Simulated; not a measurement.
C₃H₈, triplet, at the geometry of the source list (a higher spin typed on purpose: for a closed-shell molecule this is an excited state); PBE0/6-31G** run with an electronic-structure code.

The input:
Input:
```yaml
crystal:
  periodic: [false, false, false]
  atoms:
    - {symbol: C, position_ang: [1.12840000, 0.51630000, -0.31860000]}
    - {symbol: C, position_ang: [0.13190000, -0.60600000, -0.05960000]}
    - {symbol: C, position_ang: [-1.22700000, -0.06370000, 0.36310000]}
    - {symbol: H, position_ang: [2.09270000, 0.11340000, -0.61920000]}
    - {symbol: H, position_ang: [0.76850000, 1.17070000, -1.10960000]}
    - {symbol: H, position_ang: [1.27120000, 1.11390000, 0.57910000]}
    - {symbol: H, position_ang: [0.52000000, -1.26200000, 0.72310000]}
    - {symbol: H, position_ang: [0.01720000, -1.20520000, -0.96590000]}
    - {symbol: H, position_ang: [-1.92660000, -0.87630000, 0.54410000]}
    - {symbol: H, position_ang: [-1.13690000, 0.52100000, 1.27610000]}
    - {symbol: H, position_ang: [-1.63960000, 0.57770000, -0.41260000]}
basis:
  gaussian:
    orbitals: 6-31G__.json
    final_grid: {core_spheres: 14, valence_spheres: 28, degree: 59}
hamiltonian:
  xc: pbe0
magnetization: {spin_polarized: true, initial_magnetization: 2}
```
The basis file holds 6-31G** in the JSON format of the Basis Set Exchange.

What the program printed (banner, timings and long lists left out):

```
Functional definition: PBE0
974 factors; their error is unknown
mean field evaluation 1: about -3223.5640 eV, gradient 3.0e1 eV
mean field evaluation 2: about -3223.2502 eV, gradient 3.0e1 eV
mean field evaluation 4: about -3227.8348 eV, gradient 2.3e0 eV
mean field evaluation 8: about -3227.8799 eV, gradient 1.1e-1 eV
mean field evaluation 16: about -3227.8452 eV, gradient 2.5e-3 eV
mean field evaluation 32: about -3227.8452 eV, gradient 7.1e-6 eV
mean field -3227.84517314 eV, -118.6211222007 hartree, gradient 7.1e-6 eV, S^2 2.002925; 6 other end points of the search recorded, 0 dependent functions left out
reference -3227.84519384 eV, -118.6211229617 hartree; 14, 12 occupied and 71, 73 virtual orbitals, 974 factors
Total energy: -3227.84519384 eV, -118.6211229617 hartree
```
